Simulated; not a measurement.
The input, for the program:

```yaml
crystal:
  periodic: [false, false, false]
  atoms:
    - {symbol: C, position_ang: [0.064598, -0.165704, 1.405871]}
    - {symbol: Ga, position_ang: [-0.100338, -0.091023, -0.545053]}
    - {symbol: Ga, position_ang: [-0.023693, -0.105791, -3.196926]}
    - {symbol: H, position_ang: [0.059433, 0.362518, 2.336108]}
basis:
  gaussian: {orbitals: cc-pVDZ}
magnetization: {spin_polarized: false, initial_magnetization: 3}
correlation: {active_space: {ras: {orbitals: [4, 3, 37], electrons: 12, max_holes: 2, max_particles: 2}, fixed_orbitals: true}}
accuracy: high
scf: {lower_state_search: full}
```

```sh
$ dft run in.yaml --threads 1 --pin off --events-out ev --progress --plain --max-ram 2393MiB
```

(1) How does this run end?

Answers

(1) Stopped by an error. The input was made wrong on purpose (electron count of the space is wrong), so the run isn't a sound calculation of what was asked.
```
1477 factors; integrals over basis functions are off by at most 4.4e-9 eV
mean field evaluation 1: about -105706.8895 eV, gradient 1.6e1 eV
mean field evaluation 2: about -105706.8969 eV, gradient 1.6e1 eV
mean field evaluation 4: about -105709.0165 eV, gradient 3.8e0 eV
mean field evaluation 8: about -105709.7178 eV, gradient 5.9e-1 eV
mean field evaluation 16: about -105709.7356 eV, gradient 4.8e-8 eV
mean field evaluation 32: about -105709.7354 eV, gradient 3.4e-2 eV
mean field evaluation 64: about -105709.6677 eV, gradient 7.9e-1 eV
mean field evaluation 96: about -105709.7356 eV, gradient 1.9e-3 eV
mean field evaluation 128: about -105638.1638 eV, gradient 2.4e2 eV
mean field evaluation 160: about -105653.6027 eV, gradient 2.3e2 eV
mean field evaluation 192: about -105709.7356 eV, gradient 3.8e-4 eV
mean field evaluation 224: about -105707.4659 eV, gradient 4.0e0 eV
mean field evaluation 256: about -105709.7106 eV, gradient 7.2e-2 eV
mean field evaluation 288: about -105709.7298 eV, gradient 7.3e-2 eV
mean field -105709.73556171 eV, -3884.7611292607 hartree, gradient 2.3e-8 eV, S^2 3.750000; 13 other end points of the search recorded, 0 dependent functions left out
reference -105709.73556171 eV, -3884.7611292607 hartree; 36, 33 occupied and 37, 40 virtual orbitals, 1477 factors
Error: 12 electrons in 44 orbitals form no window around the highest filled level of the reference
```

The run behind this (4 atoms in its input) lasted 34 s of wall time on one thread of Arm Neoverse N1. The host was shared with other jobs. The program was a development build.
